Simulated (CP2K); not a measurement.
**B3LYP/6-31G(d) (spherical functions) run of C3H6O2 (methyl acetate)**

What is the energy change on altering one bond length of C3H6O2 (methyl acetate) at B3LYP/6-31G* (spherical functions)? 

The calculation is run with CP2K 2026.2.

1 further run of the same task is left out (set aside as unsound or not needed).

## Step 1: The molecule

C3H6O2: 11 atoms, total charge 0, spin state singlet. As SMILES, `COC(C)=O`. Geometry: relaxed at PBE0-D4/def2-TZVP. This is one conformer, not always the lowest.

Bond lengths: C1–O2 1.423 Å, O2–C3 1.341 Å, C3–C4 1.498 Å, C3–O5 1.201 Å, C1–H6 1.091 Å, C1–H7 1.091 Å, C1–H8 1.088 Å, C4–H9 1.092 Å, C4–H10 1.087 Å, C4–H11 1.092 Å. Some angles: C1–O2–C3 115.2°, O2–C3–C4 111.1°, O2–C3–O5 123.3°, C4–C3–O5 125.6°, O2–C1–H6 110.7°, O2–C1–H7 110.7°, O2–C1–H8 105.9°, C3–C4–H9 109.9°, C3–C4–H10 109.5°, C3–C4–H11 109.9°.

## Step 2: A single-point energy at B3LYP/6-31G(d) (spherical functions)

molecule.xyz reads:

```xyz
11

C     -1.440600     0.996700     0.557900
O     -0.644700    -0.165700     0.353700
C      0.525400     0.044800    -0.267200
C      1.284800    -1.235300    -0.432100
O      0.892500     1.128500    -0.632400
H     -0.908700     1.724200     1.172600
H     -1.693000     1.462600    -0.395700
H     -2.340700     0.656000     1.064800
H      1.477000    -1.681300     0.545500
H      2.223600    -1.037600    -0.942800
H      0.689800    -1.949800    -1.003900
```

gas.inp reads:

```
&GLOBAL
  PROJECT_NAME gas
  RUN_TYPE ENERGY
  PRINT_LEVEL MEDIUM
&END

&FORCE_EVAL
  METHOD QUICKSTEP
  &DFT
    BASIS_SET_FILE_NAME ./6_31gs.basis
    POTENTIAL_FILE_NAME POTENTIAL
    &QS
      METHOD GAPW
      EPS_DEFAULT 1.0E-10
    &END
    &MGRID
      CUTOFF 280
      REL_CUTOFF 50
      NGRIDS 4
    &END
    &POISSON
      PERIODIC NONE
      POISSON_SOLVER MULTIPOLE
    &END
    &SCF
      SCF_GUESS ATOMIC
      EPS_SCF 1.0E-06
      MAX_SCF 40
      &OT
        MINIMIZER DIIS
        PRECONDITIONER FULL_ALL
      &END
      &OUTER_SCF
        EPS_SCF 1.0E-06
        MAX_SCF 8
      &END
    &END
    &XC
      &XC_FUNCTIONAL
        &HYB_GGA_XC_B3LYP
        &END
      &END
      &HF
        FRACTION 0.2
        &SCREENING
          EPS_SCHWARZ 1.0E-10
        &END
        &MEMORY
          MAX_MEMORY 1050
        &END
      &END
    &END
    &PRINT
      &MOMENTS
        PERIODIC F
        REFERENCE COM
        MAX_MOMENT 1
      &END
      &MO_CUBES
        NLUMO 5
        NHOMO -1
        WRITE_CUBE F
      &END
      &LOWDIN ON
      &END
      &HIRSHFELD OFF
      &END
    &END
  &END
  &SUBSYS
    &CELL
      ABC 11.6 10.7 9.2
      PERIODIC NONE
    &END
    &TOPOLOGY
      COORD_FILE_NAME molecule.xyz
      COORD_FILE_FORMAT XYZ
      &CENTER_COORDINATES
      &END
    &END
    &KIND C
      BASIS_SET 6-31Gs
      POTENTIAL ALL
      LEBEDEV_GRID 194
      RADIAL_GRID 100
    &END
    &KIND O
      BASIS_SET 6-31Gs
      POTENTIAL ALL
      LEBEDEV_GRID 194
      RADIAL_GRID 100
    &END
    &KIND H
      BASIS_SET 6-31Gs
      POTENTIAL ALL
      LEBEDEV_GRID 194
      RADIAL_GRID 100
    &END
  &END
&END
```

On the command line:

```
OMP_NUM_THREADS=1 cp2k.psmp gas.inp > gas.out
```

The log of the run:

```text
CP2K| version string:                                       CP2K version 2026.2
[...]
 GLOBAL| Method name                                                        CP2K
[...]
 GLOBAL| Run type                                                         ENERGY
[...]
 DFT| Spin restricted Kohn-Sham (RKS) calculation                            RKS
 DFT| Multiplicity                                                             1
[...]
 DFT| Charge                                                                   0
[...]
 FUNCTIONAL| HYB_GGA_XC_B3LYP:
[...]
 QS| Method:                                                                GAPW
[...]
 QS| Density cutoff [a.u.]:                                                140.0
[...]
 QS| Relative density cutoff [a.u.]:                                        25.0
[...]
                             - Atoms:                                         11
[...]
                             - Spherical basis functions:                     82
[...]
 Number of electrons:                                                         40
[...]
     1 OT DIIS     0.15E+00    3.9     0.49008422      -252.2699758058 -2.52E+02
[...]
    23 OT DIIS     0.15E+00    1.5     0.00000057      -268.3820798046 -3.41E-10
  *** SCF run converged in    23 steps ***
[...]
  Overlap energy of the core charge distribution:               0.00000784440780
  Self energy of the core charge distribution:               -241.62132406610706
  Core Hamiltonian energy:                                    -31.53631329198144
  Hartree energy:                                              80.21410242878417
  Exchange-correlation energy:                                -12.26175515613962
  Hartree-Fock Exchange energy:                                -6.83630352248854
[...]
                     Mulliken Population Analysis
 #  Atom  Element  Kind  Atomic population                           Net charge
       1     C        1          6.210218                             -0.210218
       2     O        2          8.430560                             -0.430560
       3     C        1          5.441649                              0.558351
       4     C        1          6.526599                             -0.526599
       5     O        2          8.428989                             -0.428989
       6     H        3          0.832793                              0.167207
       7     H        3          0.832947                              0.167053
       8     H        3          0.840085                              0.159915
       9     H        3          0.819077                              0.180923
      10     H        3          0.817993                              0.182007
      11     H        3          0.819090                              0.180910
 # Total charge                             40.000000                  0.000000
[...]
 HOMO - LUMO gap [eV] :    7.828811
 ENERGY| Total FORCE_EVAL ( QS ) energy [hartree]           -268.382079804611067
[...]
```

Wall time 98 s (1 thread of Arm Neoverse V1, shared host); peak memory 0.63 GiB.

## Step 3: The distorted shape

calc.inp reads:

```
&GLOBAL
   PROJECT calc
   RUN_TYPE ENERGY
   PRINT_LEVEL MEDIUM
&END GLOBAL

&FORCE_EVAL
   METHOD QUICKSTEP
   &DFT
      BASIS_SET_FILE_NAME ./6_31gs.basis
      POTENTIAL_FILE_NAME POTENTIAL
      &QS
         METHOD GAPW
         EPS_DEFAULT 1.0E-10
      &END QS
      &MGRID
         CUTOFF 280
         REL_CUTOFF 50
         NGRIDS 4
      &END MGRID
      &POISSON
         PERIODIC NONE
         POISSON_SOLVER MULTIPOLE
      &END POISSON
      &SCF
         SCF_GUESS ATOMIC
         EPS_SCF 1.0E-07
         MAX_SCF 100
         ADDED_MOS 10
         &DIAGONALIZATION
            ALGORITHM STANDARD
         &END DIAGONALIZATION
         &MIXING
            METHOD DIRECT_P_MIXING
            ALPHA 0.4
         &END MIXING
      &END SCF
      &XC
         &XC_FUNCTIONAL
            &HYB_GGA_XC_B3LYP
            &END HYB_GGA_XC_B3LYP
         &END XC_FUNCTIONAL
         &HF
            FRACTION 0.2
            &SCREENING
               EPS_SCHWARZ 1.0E-10
            &END SCREENING
            &MEMORY
               MAX_MEMORY 1050
            &END MEMORY
         &END HF
      &END XC
      &PRINT
         &MOMENTS
            PERIODIC F
            REFERENCE COM
            MAX_MOMENT 1
         &END MOMENTS
         &MO ON
            ENERGIES T
            OCCUPATION_NUMBERS T
            NDIGITS 6
            &EACH
               QS_SCF 0
            &END EACH
            ADD_LAST NUMERIC
         &END MO
         &LOWDIN ON
         &END LOWDIN
         &HIRSHFELD OFF
         &END HIRSHFELD
      &END PRINT
   &END DFT
   &SUBSYS
      &CELL
         ABC 11.6 11.3 9.7
         PERIODIC NONE
      &END CELL
      &COORD
         C     -1.866123     0.414695     0.066136
         O     -1.070223    -0.747705    -0.138064
         C      0.099877    -0.537205    -0.758964
         C      0.859277    -1.817305    -0.923864
         O      0.466977     0.546495    -1.124164
         H     -0.908700     1.724200     1.172600
         H     -2.118523     0.880595    -0.887464
         H     -2.766223     0.073995     0.573036
         H      1.051477    -2.263305     0.053736
         H      1.798077    -1.619605    -1.434564
         H      0.264277    -2.531805    -1.495664
      &END COORD
      &TOPOLOGY
         &CENTER_COORDINATES
         &END CENTER_COORDINATES
      &END TOPOLOGY
      &KIND C
         BASIS_SET 6-31Gs
         POTENTIAL ALL
         LEBEDEV_GRID 194
         RADIAL_GRID 100
      &END KIND
      &KIND O
         BASIS_SET 6-31Gs
         POTENTIAL ALL
         LEBEDEV_GRID 194
         RADIAL_GRID 100
      &END KIND
      &KIND H
         BASIS_SET 6-31Gs
         POTENTIAL ALL
         LEBEDEV_GRID 194
         RADIAL_GRID 100
      &END KIND
   &END SUBSYS
&END FORCE_EVAL
```

On the command line:

```
OMP_NUM_THREADS=1 cp2k.psmp -i calc.inp > calc.out 2>&1
```

The log of the run (excerpt; [...] marks lines left out):

```text
CP2K| version string:                                       CP2K version 2026.2
[...]
 GLOBAL| Method name                                                        CP2K
[...]
 GLOBAL| Run type                                                         ENERGY
[...]
 DFT| Spin restricted Kohn-Sham (RKS) calculation                            RKS
 DFT| Multiplicity                                                             1
[...]
 DFT| Charge                                                                   0
[...]
 FUNCTIONAL| HYB_GGA_XC_B3LYP:
[...]
 QS| Method:                                                                GAPW
[...]
 QS| Density cutoff [a.u.]:                                                140.0
[...]
 QS| Relative density cutoff [a.u.]:                                        25.0
[...]
                             - Atoms:                                         11
[...]
                             - Spherical basis functions:                     82
[...]
 Number of electrons:                                                         40
[...]
     1 P_Mix/Diag. 0.40E+00    4.0     0.63352144      -269.0828778686 -2.69E+02
[...]
    17 DIIS/Diag.  0.16E-06    1.6     0.00000009      -268.2587852127  0.00E+00
  *** SCF run converged in    17 steps ***
[...]
  Overlap energy of the core charge distribution:               0.00000698663090
  Self energy of the core charge distribution:               -241.62132406610706
  Core Hamiltonian energy:                                    -31.93613806776638
  Hartree energy:                                              80.58975457121272
  Exchange-correlation energy:                                -12.12319966370372
  Hartree-Fock Exchange energy:                                -6.79241090498682
[...]
                     Mulliken Population Analysis
 #  Atom  Element  Kind  Atomic population                           Net charge
       1     C        1          6.087792                             -0.087792
       2     O        2          8.407246                             -0.407246
       3     C        1          5.436630                              0.563370
       4     C        1          6.528444                             -0.528444
[...]
  Dipole moment [Debye]
    X= -0.1124238E+01 Y= -0.2128731E+01 Z= -0.5105273E-01  Total=      2.4079067
 ENERGY| Total FORCE_EVAL ( QS ) energy [hartree]           -268.258785212664122
[...]
```

It took 31 s on 1 thread of Arm Neoverse V1, shared host; peak memory 0.71 GiB.

## Step 4: What came out

Level: B3LYP/6-31G* (spherical functions).

| quantity | value |
| --- | --- |
| first shape: total energy | -268.38208 Eh |
| first shape: dipole moment | 1.78 D |
| first shape: HOMO energy | -7.30 eV |
| first shape: LUMO energy | 0.53 eV |
| first shape: HOMO–LUMO gap | 7.83 eV |
| distorted shape: total energy | -268.25879 Eh |
| distorted shape: dipole moment | 2.41 D |
| distorted shape: HOMO energy | -7.29 eV |
| distorted shape: LUMO energy | -1.73 eV |
| distorted shape: HOMO–LUMO gap | 5.56 eV |
| energy change with the C1–H6 bond stretched from 1.091 to 1.964 Å | 3.355 eV |

**Reading.** With the C1–H6 bond stretched from 1.091 to 1.964 Å the energy rises by 3.36 eV (77 kcal/mol). The first shape isn't relaxed at this level, so the change isn't measured from a minimum. A restricted reference can't describe the breaking bond well at this length.
